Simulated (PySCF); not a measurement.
Isomers of C9H10N2.

All values: PBE0/pcSseg-1 (PySCF) at GFN2-xTB geometries, gas phase, one conformer each.

Question: Rank by LUMO energy, highest first.
A. `[CH:1]#[C:2][CH2:3][n:4]1[n:5][c:6]([CH:7]=[CH2:8])[cH:9][c:10]1[CH3:11]` with C2–C3–N4–N5 -109°, N5–C6–C7–C8 178°
B. `[N:1]#[C:2]/[CH:3]=[C:4]1/[CH2:5][CH2:6][CH2:7][CH2:8][C@@H:9]1[C:10]#[N:11]` with C3–C4–C5–C6 124°, C4–C5–C6–C7 56°, C5–C6–C7–C8 -59°, C6–C7–C8–C9 58°
C. `[CH:1]#[C:2][c:3]1[cH:4][n:5][n:6][cH:7][c:8]1[CH:9]([CH3:10])[CH3:11]` with C7–C8–C9–C10 62°
D. `[CH3:1][CH2:2][n:3]1[n:4][cH:5][c:6]2[cH:7][cH:8][cH:9][cH:10][c:11]12` with C1–C2–N3–N4 -94°
E. `[CH:1]#[C:2][CH2:3][n:4]1[cH:5][cH:6][c:7]([CH:8]2[CH2:9][CH2:10]2)[n:11]1` with C2–C3–N4–C5 55°, C6–C7–C8–C9 -35°

Answer: E (0.36 eV), A (-0.32 eV), D (-0.81 eV), B (-1.76 eV), C (-1.88 eV).

Question: Rank by the lowest IAO charge on any atom, highest value first.
A. `N#Cc1ccc(cc1)N(C)C` (DMABN)
B. `[CH:1]#[C:2][c:3]1[cH:4][cH:5][n:6][n:7][c:8]1[CH:9]([CH3:10])[CH3:11]` with N7–C8–C9–C10 -94°
C. `[N:1]#[C:2]/[CH:3]=[C:4]1/[CH2:5][CH2:6][CH2:7][CH2:8][C@@H:9]1[C:10]#[N:11]` with C3–C4–C5–C6 124°, C4–C5–C6–C7 56°, C5–C6–C7–C8 -59°, C6–C7–C8–C9 58°
D. `[CH:1]#[C:2][CH2:3][n:4]1[cH:5][cH:6][c:7]([CH:8]2[CH2:9][CH2:10]2)[n:11]1` with C2–C3–N4–C5 55°, C6–C7–C8–C9 -35°
E. `CC1=NN(C)C2=CC=CC=C21`

Answer: C (-0.268 e), D (-0.290 e), A (-0.307 e), B (-0.416 e), E (-0.434 e).

All values together:

| SMILES | μ (D) | HOMO (eV) | LUMO (eV) | lowest IAO charge (e) | highest IAO charge (e) | lowest Hirshfeld charge (e) | highest Hirshfeld charge (e) |
| --- | --- | --- | --- | --- | --- | --- | --- |
| C#CCn1nc(C=C)cc1C | 2.86 | -6.38 | -0.32 | -0.438 (C) | +0.205 (H) | -0.149 (N) | +0.097 (H) |
| C#Cc1cnncc1C(C)C | 4.80 | -6.68 | -1.88 | -0.413 (C) | +0.209 (H) | -0.114 (C) | +0.100 (H) |
| N#C/C=C1/CCCC[C@@H]1C#N | 5.46 | -8.14 | -1.76 | -0.268 (C) | +0.188 (H) | -0.219 (N) | +0.091 (C) |
| C#Cc1ccnnc1C(C)C | 3.86 | -6.67 | -1.98 | -0.416 (C) | +0.210 (H) | -0.124 (C) | +0.101 (H) |
| Cc1nn(C)c2ccccc12 | 1.27 | -6.13 | -0.73 | -0.434 (C) | +0.180 (H) | -0.136 (N) | +0.059 (H) |
| CN(C)c1ccc(C#N)cc1 | 7.93 | -6.07 | -0.81 | -0.307 (C) | +0.167 (H) | -0.243 (N) | +0.066 (C) |
| CCn1ncc2ccccc21 | 1.73 | -6.32 | -0.81 | -0.427 (C) | +0.168 (H) | -0.131 (N) | +0.059 (H) |
| C1=NN(c2ccccc2)CC1 | 3.07 | -5.44 | -0.28 | -0.301 (C) | +0.168 (H) | -0.092 (N) | +0.059 (H) |
| C#CCn1ccc(C2CC2)n1 | 1.65 | -6.60 | 0.36 | -0.290 (C) | +0.205 (H) | -0.154 (N) | +0.096 (H) |

Conformers: `[CH:1]#[C:2][CH2:3][n:4]1[n:5][c:6]([CH:7]=[CH2:8])[cH:9][c:10]1[CH3:11]` with C2–C3–N4–N5 -109°, N5–C6–C7–C8 178°; `[CH:1]#[C:2][c:3]1[cH:4][n:5][n:6][cH:7][c:8]1[CH:9]([CH3:10])[CH3:11]` with C7–C8–C9–C10 62°; `[N:1]#[C:2]/[CH:3]=[C:4]1/[CH2:5][CH2:6][CH2:7][CH2:8][C@@H:9]1[C:10]#[N:11]` with C3–C4–C5–C6 124°, C4–C5–C6–C7 56°, C5–C6–C7–C8 -59°, C6–C7–C8–C9 58°; `[CH:1]#[C:2][c:3]1[cH:4][cH:5][n:6][n:7][c:8]1[CH:9]([CH3:10])[CH3:11]` with N7–C8–C9–C10 -94°; `[CH3:1][CH2:2][n:3]1[n:4][cH:5][c:6]2[cH:7][cH:8][cH:9][cH:10][c:11]12` with C1–C2–N3–N4 -94°; `[CH:1]1=[N:2][N:3]([c:4]2[cH:5][cH:6][cH:7][cH:8][cH:9]2)[CH2:10][CH2:11]1` with N2–N3–C4–C5 180°; `[CH:1]#[C:2][CH2:3][n:4]1[cH:5][cH:6][c:7]([CH:8]2[CH2:9][CH2:10]2)[n:11]1` with C2–C3–N4–C5 55°, C6–C7–C8–C9 -35°.

Timing: 9 timed runs behind this (PBE0/pcSseg-1 NMR shielding; inputs of 21 atoms) took 50 s to 2.5 min of wall time each (median 63 s), on one thread of Arm Neoverse V1 or Intel Xeon Platinum 8488C (where recorded). Some hosts were shared, so the times are rough.
